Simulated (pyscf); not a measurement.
HO–Si(OH)(OH)–Cl + H atom (H•) → HO–SiH(OH)–OH + Cl atom (Cl•), a substitution at Si (doublet surface; Cl–Si broken, H–Si formed). PySCF, gas phase, ωB97X-D3(BJ)/def2-SVP geometries. Energies in kJ/mol from the separated reactants.

Small-basis levels: PySCF, no dispersion term, spherical d functions. AM1 to PM7: differences of heats of formation from MOPAC. Open shells are spin-unrestricted. 

```json
[
 {"level": "HF/3-21G", "barrier": "127.9", "reaction energy": "-18.3"},
 {"level": "HF/6-31G*", "barrier": "162.8", "reaction energy": "+36.4"},
 {"level": "MP2/6-31G*", "barrier": "143.1", "reaction energy": "+92.1"},
 {"level": "BP86/6-31G*", "barrier": "41.4", "reaction energy": "+62.2"},
 {"level": "PBE/6-31G*", "barrier": "51.4", "reaction energy": "+81.9"},
 {"level": "B3LYP/LANL2DZ", "barrier": "28.6", "reaction energy": "-42.1"},
 {"level": "B3LYP/6-31G*", "barrier": "63.8", "reaction energy": "+49.6"},
 {"level": "M06-2X/6-31G*", "barrier": "86.7", "reaction energy": "+75.5"},
 {"level": "PBE/def2-SVP", "barrier": "44.5", "reaction energy": "+90.1"},
 {"level": "B3LYP/def2-SVP", "barrier": "55.9", "reaction energy": "+55.9"},
 {"level": "PM3", "barrier": "-6.2", "reaction energy": "+123.6"},
 {"level": "PM6", "barrier": "-1.3", "reaction energy": "+56.7"},
 {"level": "ωB97M-D3(BJ)/def2-TZVP", "barrier": "80.5", "reaction energy": "+80.5"}
]
```

Against the last row the barrier runs from -86.7 (PM3) to +82.3 kJ/mol (HF/6-31G*). At BP86/6-31G*, PBE/6-31G*, PBE/def2-SVP, PM3, PM6 this geometry lies under one side, so the entry may be no barrier of that level: it is a single point on another level's saddle. ωB97M-D3(BJ)/def2-TZVP has limits of its own. On the product side the descent ends in a complex, 31.6 kJ/mol under the separated species and 23.2 kJ/mol under the saddle at ωB97X-D3(BJ)/def2-TZVP. Abstraction by the radical was not located in this set and often lies lower. One saddle was located; it need not be the lowest between these sides. The angle at the attacked Si is 53° (front-side attack). Left out: the spin-orbit lowering of Cl.
